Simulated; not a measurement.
Chalcopyrite AgInS2 was calculated with PBE (plane waves, PAW).

Run with plane-wave cutoff 520 eV, 8×8×8 k mesh, Fermi–Dirac smearing 0.01 eV, no spin polarisation, scalar-relativistic PAW data made under PBE.

Cell (relaxed at this level):

```xyz
8
Lattice="-2.9623 2.9623 5.7537 2.9623 -2.9623 5.7537 2.9623 2.9623 -5.7537" Properties=species:S:1:pos:R:3 pbc="T T T"
Ag     0.0000     0.0000     0.0000
Ag     0.0000     2.9623     2.8768
S      1.5358     1.4811     1.4384
S      1.4811     4.3887    -1.4384
S      1.4265     1.4811     7.1921
S      1.4811    -1.4265     4.3153
In     0.0000     0.0000     5.7537
In     2.9623     0.0000     2.8768
```

Estimate the bulk modulus B0 that the calculation returns.


- bulk modulus B0: 52.6 GPa

Note: the bulk modulus is −V dP/dV from two relaxed cells at ±2 % in volume; the relaxation could not lower the start's symmetry, so the cell can be a saddle point above a distorted one; the volume lies 6 % above that of the published cell.

Spin–orbit coupling is not included.

The computed numbers hold no vibrational or temperature effects.
